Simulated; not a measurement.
Bulk modulus B0 of PbCl2 (Pnma, No. 62) at several levels of theory

No measured value is used here.

```csv
level (code),value (GPa),cell (Å³/atom)
LDA,36.7,24.22
PBE,15.0,28.23
PBEsol,27.2,25.60
r²SCAN,26.0,26.70
```

Density-functional levels without +SOC have no spin–orbit coupling. Each level is taken at its own relaxed cell. Cutoffs differ between the levels. The program's density-functional and Hartree–Fock values are scalar-relativistic unless marked +SOC, with PAW data made under PBE.

The program is a code for electronic structure.
